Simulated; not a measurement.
Reaction: H2O2 (hydrogen peroxide, SMILES OO) → HO2 (SMILES [O]O, doublet) + H (doublet) (the H-O bond breaks)
Each species at its own B3LYP-D3(BJ)/def2-TZVP minimum.

Quantity: bond dissociation energy (enthalpy at 298 K, B3LYP-D3(BJ) rigid-rotor harmonic-oscillator terms), in kcal/mol. Open shells are spin-unrestricted; no spin-orbit coupling. CBS(X,Y): correlation extrapolated as X^-3, Hartree-Fock from the larger set (Q,5: extrapolated as (X+1)exp(-9√X)). A bracket is a step between two methods taken in the basis named. Functionals run without relativity, which enters their misses. Double hybrids freeze cores in their MP2 part. 'core' is core correlation in cc-pwCVTZ, 'X2C' scalar relativity in cc-pVTZ-DK, both at CCSD(T). Where a partner has so few electrons that a lower coupled-cluster level is exact, that level stands in.

From measured enthalpies of formation at 298 K: 87.4 kcal/mol (Active Thermochemical Tables 1.112 (ions: stationary electron), as tabulated in the package chemicals). The calculations leave out spin-orbit terms.

Question: What does PBE/def2-TZVPD give here, and how do the other levels compare?

Answer: PBE gives 79.9 kcal/mol, 7.5 kcal/mol below it. Errors of the others: r2SCAN/def2-TZVPD -7.1; B3LYP/def2-TZVPD -5.4; PBE0/def2-TZVPD -7.4; B2PLYP/def2-TZVPD -4.7; CCSD(T)/CBS(cc-pVQZ,cc-pV5Z) + core + X2C 0.2; CCSD(T)/CBS(cc-pVQZ,cc-pV5Z) + [CCSDT(Q) - CCSD(T)]/cc-pVTZ + [CCSDTQ - CCSDT(Q)]/cc-pVDZ + core + X2C -0.1 kcal/mol. Nearer than PBE: r2SCAN/def2-TZVPD, B3LYP/def2-TZVPD, PBE0/def2-TZVPD, B2PLYP/def2-TZVPD, CCSD(T)/CBS(cc-pVQZ,cc-pV5Z) + core + X2C, CCSD(T)/CBS(cc-pVQZ,cc-pV5Z) + [CCSDT(Q) - CCSD(T)]/cc-pVTZ + [CCSDTQ - CCSDT(Q)]/cc-pVDZ + core + X2C.
